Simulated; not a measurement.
input.yaml

```yaml
crystal:
  periodic: [false, false, false]
  atoms:
    - { symbol: H, position_ang: [-0.7497, -1.1735, 0.4244] }
    - { symbol: O, position_ang: [-0.0168, -0.7145, -0.5164] }
    - { symbol: C, position_ang: [0.4145, 0.557, -0.2903] }
    - { symbol: H, position_ang: [-1.3212, -1.423, 1.1771] }
    - { symbol: H, position_ang: [1.069, 0.6401, 0.5902] }
    - { symbol: H, position_ang: [-0.4078, 1.2841, -0.2136] }
    - { symbol: H, position_ang: [1.012, 0.8299, -1.1714] }
magnetization:
  spin_polarized: true
  initial_magnetization: 1
basis:
  gaussian: { orbitals: "6-31G" }
hamiltonian:
  xc: r2scan
md:
  timestep: 0.5
  n_steps: 150
  ensemble: nve
  temperature: 600.0
  initial_velocities: maxwell_boltzmann
  seed: 772719
```

Command:

```bash
$ dft run input.yaml --threads 1 --pin off --max-ram 2048MiB --backend cpu --events-out ev --progress --plain --runs-dir out
```

Hardware: 1 thread of Arm Neoverse V1, with other jobs on the host.

**Question.** Roughly how long does this run take, and how much memory?

**Answer.** 5.5 min, with a peak of 0.12 GiB, for 151 ionic steps.
